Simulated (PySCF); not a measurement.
A molecule has these computed properties:

```
Property                                                                                              Result
------------------------------------------------------------------------------------------------  ----------
highest occupied level (B3LYP/def2-TZVPD, PySCF; gas phase, geometry B3LYP-D3(BJ)/def2-TZVP)        -8.44 eV
highest occupied level (PBE/def2-TZVPD, PySCF; gas phase, geometry B3LYP-D3(BJ)/def2-TZVP)          -7.48 eV
orbital gap (HF/def2-TZVPD, PySCF; gas phase, geometry B3LYP-D3(BJ)/def2-TZVP)                      12.78 eV
mean static polarisability (B3LYP/def2-TZVPD, PySCF; gas phase, geometry B3LYP-D3(BJ)/def2-TZVP)  34.4 bohr³
dipole moment (HF/def2-TZVPD, PySCF; gas phase, geometry B3LYP-D3(BJ)/def2-TZVP)                      0.78 D
mean static polarisability (PBE/def2-TZVPD, PySCF; gas phase, geometry B3LYP-D3(BJ)/def2-TZVP)    34.7 bohr³
mean static polarisability (HF/def2-TZVPD, PySCF; gas phase, geometry B3LYP-D3(BJ)/def2-TZVP)     33.2 bohr³
orbital gap (PBE/def2-TZVPD, PySCF; gas phase, geometry B3LYP-D3(BJ)/def2-TZVP)                      5.55 eV
highest occupied level (HF/def2-TZVPD, PySCF; gas phase, geometry B3LYP-D3(BJ)/def2-TZVP)          -11.45 eV
```

Task: To which candidate do these values belong?
(A) COS (SMILES O=C=S)
(B) CH3CdFS (SMILES C[S][Cd][F])
(C) HO3W+ (SMILES [O]=[W+](=[O])[OH])
(D) CS (SMILES [C-]#[S+])

Result: A, COS (SMILES O=C=S). The others differ: HO3W+ (SMILES [O]=[W+](=[O])[OH]) has orbital gap 2.50 eV (PBE/def2-TZVPD, PySCF; gas phase, geometry PBE0-D3(BJ)/def2-SVP) and highest occupied level -13.76 eV (PBE/def2-TZVPD, PySCF; gas phase, geometry PBE0-D3(BJ)/def2-SVP); CH3CdFS (SMILES C[S][Cd][F]) has orbital gap 3.19 eV (PBE/def2-TZVPD, PySCF; gas phase, geometry B3LYP-D3(BJ)/def2-SVP) and highest occupied level -5.90 eV (PBE/def2-TZVPD, PySCF; gas phase, geometry B3LYP-D3(BJ)/def2-SVP); CS (SMILES [C-]#[S+]) has orbital gap 3.97 eV (PBE/def2-TZVPD, PySCF; gas phase, geometry B3LYP-D3(BJ)/def2-TZVPD) and mean static polarisability 29.1 bohr³ (PBE/def2-TZVPD, PySCF; gas phase, geometry B3LYP-D3(BJ)/def2-TZVPD).
